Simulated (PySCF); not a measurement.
Gas-phase reaction: ethylsilane + SiH2 + C4H8 (1-butene) → 2 (CH3)3Si

Computed with PySCF and rigid-rotor harmonic-oscillator thermochemistry at 1 bar. S°(298 K) at PBE0/def2-TZVP differs from the NASA 1993 table for C4H8 (1-butene) (-15 J/mol/K); whether the harmonic model or the table's entry is off was not settled. † marks an energy on the PBE0/def2-TZVP geometry and frequencies; other levels use their own. MP2 and CCSD(T) freeze the core. 6-31G* has spherical d functions here. Open shells (unrestricted): (CH3)3Si (multiplicity 2); the rest are closed-shell singlets. B3LYP is the form with VWN-RPA correlation. (CH3)3Si: computed as isolated molecules; such fragments, hydroxides, amides, oligomers or adducts are transient or little studied in the gas. MP2 isn't extrapolated to the basis-set limit; its ΔH°(298 K) is -165.0 kJ in def2-SVP and -206.1 kJ in def2-TZVPP. CCSD(T) isn't extrapolated to the basis-set limit. The harmonic model lacks anharmonicity and excited electronic states, which grow with temperature; levels with a mode under 35 cm⁻¹ are left out. Internal rotation in ethylsilane, C4H8 (1-butene), (CH3)3Si is treated as a harmonic vibration of one conformer, which makes the entropy rough.

ΔH° and ΔS° at 298 K: B3LYP/6-31G* -151 kJ, -121 J/K; B3LYP/def2-TZVP† -167 kJ, -123 J/K; CCSD(T)/def2-SVP† -123 kJ, -123 J/K; MP2/def2-SVP† -165 kJ, -123 J/K; MP2/def2-TZVPP† -206 kJ, -123 J/K.

**Question.** With the heat capacities included, give log10 K (1 bar) at 600, 1400, 1800, 2000, 2500 K from B3LYP/6-31G*, B3LYP/def2-TZVP†, CCSD(T)/def2-SVP†, MP2/def2-SVP†, MP2/def2-TZVPP†.

**Answer.** 
| T (K) | B3LYP/6-31G* | B3LYP/def2-TZVP† | CCSD(T)/def2-SVP† | MP2/def2-SVP† | MP2/def2-TZVPP† |
|---|---|---|---|---|---|
| 600 | 7.0 | 8.3 | 4.5 | 8.2 | 11.7 |
| 1400 | 0.0 | 0.6 | -1.1 | 0.5 | 2.0 |
| 1800 | -1.1 | -0.7 | -2.0 | -0.7 | 0.5 |
| 2000 | -1.5 | -1.1 | -2.3 | -1.2 | -0.1 |
| 2500 | -2.2 | -1.8 | -2.8 | -1.9 | -1.0 |
